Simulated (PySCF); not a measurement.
Predicted microwave data (PySCF, PBE0-D3(BJ)/def2-SVP geometry optimisation, gas phase) for one isomer of C6H7N:

```
Rotational constants : A = 5872, B = 2534, C = 1790 MHz
Dipole components    : |μa| = 2.70 D, |μb| = 0.00 D, |μc| = 0.06 D
Inertial defect      : -3.17 u·Å²
κ                    : -0.64
```

Question: Which structure is it? (One computed conformer of each.)
A. `CC=C=C(C)C#N`
B. `Nc1ccccc1`
C. `[CH:1]#[C:2][CH2:3][CH2:4][CH2:5][C:6]#[N:7]` with C2–C3–C4–C5 61°, C3–C4–C5–C6 63°
D. 4-methylpyridine (`Cc1ccncc1`)
E. `N#C[C@@]12CC[C@@H]1C2`

Answer: D. It is Cc1ccncc1, an asymmetric top, point group Cs. The candidates at the same level (rigid rotor, commonest isotopes):

```csv
SMILES,A (MHz),B (MHz),C (MHz),μa (D),μb (D),μc (D),Δ (u·Å²),point group,rotor
Cc1ccncc1,5872,2534,1790,2.70,0.00,0.06,-3.17,Cs,asymmetric top
C#CCCCC#N,4675,1549,1409,2.24,2.49,1.58,-75.69,C1,near-prolate asymmetric top
N#C[C@@]12CC[C@@H]1C2,5849,2157,1869,4.21,0.44,0.29,-50.31,C1,asymmetric top
CC=C=C(C)C#N,4471,1494,1199,3.64,2.71,0.10,-29.73,C1,asymmetric top
Nc1ccccc1,5630,2599,1780,1.68,0.00,0.89,-0.34,Cs,asymmetric top
```

`N#C[C@@]12CC[C@@H]1C2` has B 15 % too low; `Nc1ccccc1` has A 4 % too low; `C#CCCCC#N` has B 39 % too low; `CC=C=C(C)C#N` has B 41 % too low. In the right answer the mirror of this Cs structure is the ac plane, so μb vanishes by symmetry. No structure here is proved a minimum.

Time and hardware: 5 timed runs behind this (PBE0-D3(BJ)/def2-SVP geometry optimisation; inputs of 14 atoms) took 22 to 53 s of wall time each (median 26 s), on one thread of Arm Neoverse V2 or Intel Xeon Platinum 8581C (where recorded). Some hosts were shared with other jobs, which can slow a run.
